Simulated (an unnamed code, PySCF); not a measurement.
Molecule: C2H2Cl2, net charge 0, singlet state. SMILES: Cl/C=C\Cl
Geometry: optimised at B3LYP-D3(BJ)/def2-TZVP (unnamed code).

PBE beside other levels, property by property. Cores are frozen in the correlated levels unless marked. UHF or UKS for open shells. No spin-orbit coupling. Non-relativistic. Basis-set limits of correlation are two-point, X^-3; Hartree-Fock from the larger set. [CCSD(T)-MP2]/basis is that difference in the basis named. Rows marked 298 K are enthalpies with B3LYP-D3(BJ) harmonic zero-point and thermal terms from PySCF. Enthalpies of formation rest on the atoms' values in the G2/97 table (older ones for B and Si), with no core term in the frozen-core levels. Vertical energies are electronic, to the SCF solution reached for that spin. The coupled-cluster column (unnamed code) is a level with limits of its own: (a) RI-MP2/CBS(aug-cc-pV(T+d)Z,aug-cc-pV(Q+d)Z)+[CCSD(T)-MP2]/aug-cc-pV(T+d)Z; (b) CCSD(T)/CBS(cc-pV(T+d)Z,cc-pV(Q+d)Z).

```tsv
property	r2SCAN/def2-TZVPD (unnamed code)	CAM-B3LYP/def2-TZVPD (unnamed code)	B2PLYP-D3(BJ)/def2-TZVPD (unnamed code + dftd3)	coupled cluster	measured
vertical triplet-singlet gap (eV)	3.81	4.00	4.15	4.29 (a)	-
vertical ionisation energy to the doublet (eV)	9.51	9.74	9.65	9.98 (a)	-
enthalpy of formation at 298 K by atomisation (kcal/mol)	-4.9	4.7	4.2	0.1 (b)	1.1
```

Measured values: CRC Handbook, as tabulated in the package chemicals; they hold spin-orbit effects, which all levels lack, and core correlation, which the frozen-core levels lack. This is an older compilation, not checked against later work.

What does PBE/def2-TZVPD (unnamed code) give for each property, and on which side of the measured value, or else of coupled cluster, does it fall?


- vertical triplet-singlet gap: PBE lies 0.30 eV below coupled cluster; PBE gives 3.99 eV.
- vertical ionisation energy to the doublet: PBE lies 0.55 eV below coupled cluster; PBE gives 9.43 eV.
- enthalpy of formation at 298 K by atomisation: PBE lies 21.9 kcal/mol below the measured value; PBE gives -20.8 kcal/mol.
